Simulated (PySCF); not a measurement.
Protonation sites of 1-methylpyrazole

Parent: `Cn1cccn1` (C4H6N2). Coordinates in Å; atoms count from 1 in this order:
```
C     1.8284    0.1799    0.1926
N     0.3991    0.1243    0.0370
C    -0.3966   -0.9722    0.0751
C    -1.6879   -0.5309   -0.1439
C    -1.5484    0.8638   -0.3039
N    -0.2821    1.2426   -0.1927
H     2.0925    0.8713    1.0052
H     2.3042    0.5291   -0.7356
H     2.2031   -0.8222    0.4350
H     0.0087   -1.9661    0.2536
H    -2.5946   -1.1295   -0.1797
H    -2.3226    1.6066   -0.4949
```

These are calculated values, ωB97X-D3(BJ)/def2-TZVP in PySCF (grid level 2) at geometries from PBE0-D3(BJ)/def2-SVP. Thermal corrections: PBE0-D3(BJ)/def2-SVP frequencies, unscaled, ideal gas at 298.15 K and 1 bar, quasi-RRHO entropy.

| site | product | PA / kJ/mol | GB / kJ/mol | gas share |
| --- | --- | --- | --- | --- |
| N6 (pyridine-type nitrogen) | `Cn1ccc[nH+]1` | 929 | 897 | > 99.9 % |
| C4 (aromatic carbon) | `C[N+]1=CCC=N1` | 852 | 819 | < 0.1 % |
| C5 (aromatic carbon) | `C[N+]1=NCC=C1` | 812 | 780 | < 0.1 % |
| C3 (aromatic carbon) | `C[N+]1=NC=CC1` | 811 | 779 | < 0.1 % |
| N2 (pyrrole-type nitrogen) | `C[NH+]1C=CC=N1` | 792 | 758 | < 0.1 % |

PA is −ΔH and GB is −ΔG of B + H⁺ → BH⁺ in the gas phase. Shares are Boltzmann weights among the listed products; an error of 10 kJ/mol changes a ratio about 56-fold. Sites whose products fell apart, merged with another or lost in a GFN2-xTB screen aren't listed.

Among these, N6 (pyridine-type nitrogen) wins by 78 kJ/mol in gas-phase free energy over C4.

Measured values (NIST Chemistry WebBook, evaluated or the median of agreeing entries): proton affinity (−ΔH) 912 kJ/mol (computed 929, difference 17); gas-phase basicity (−ΔG) 880 kJ/mol (computed 897, difference 17). These are compared with the most favourable site that keeps the skeleton.

Known limits: the order of C5 and C3 is undecided: the gaps lie inside the method's error (some 10 kJ/mol, one structure a species).

Time and hardware: the PySCF run behind this (12 atoms in its input) needed 26 min (wall time) on one thread of Arm Neoverse V1, with a peak memory of 0.78 GiB. The host was shared, so the time is rough.
